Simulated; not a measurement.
Consider the isomerisation: `CSC(C)(C)C` → `CCCCSC`.

Isolated molecules relaxed with PBE0-D4/def2-TZVP; ΔE leaves out vibrations. CCSD(T)/CBS adds triple-zeta CCSD(T) − MP2 to the extrapolated MP2 energy (def2 sets, frozen cores). DFT in def2-TZVPP. B3LYP here is the variant with VWN-RPA as its local correlation; programs differ in this. One conformer a species, not always the lowest.

(1) Is it downhill or uphill in electronic energy at CCSD(T)/CBS, and by how much? (Estimate.)

(2) What do these levels give: BLYP-D4, r2SCANh-D4, PBE-QIDH, B3LYP, r2SCAN0, RPA@PBE/def2-TZVPP? (An estimate is asked.)

Largest T1 diagnostic among the species: 0.009.

Answers

(1) The calculation gave: Uphill: ΔE = +15.5 kJ/mol.

(2) The calculation gave: BLYP-D4 11.5, r2SCANh-D4 12.5, PBE-QIDH 12.3, B3LYP 1.2, r2SCAN0 10.4, RPA@PBE/def2-TZVPP 14.5 kJ/mol.

From BLYP to BHLYP (50 % exact exchange), in def2-TZVPP and without D4, ΔE moves by +3.0 kJ/mol. The D4 term adds +8.8 kJ/mol with B3LYP and +4.5 kJ/mol with PBE0; it sums over pairs of atoms, weighted by their polarisabilities, and B3LYP, whose exchange is more repulsive, gets the larger term.

Wall-clock times of runs on species here (18 atoms): BLYP-D4/def2-TZVPP single point (2 runs), 2.2 to 2.7 s each; PBE0-D4/def2-TZVP relaxation (2 runs), 8.5 to 18 s each. They ran on one NVIDIA H100 GPU, with 2 threads of AMD EPYC 7R13. The hosts and some GPUs were shared with other jobs. The program was a development build.
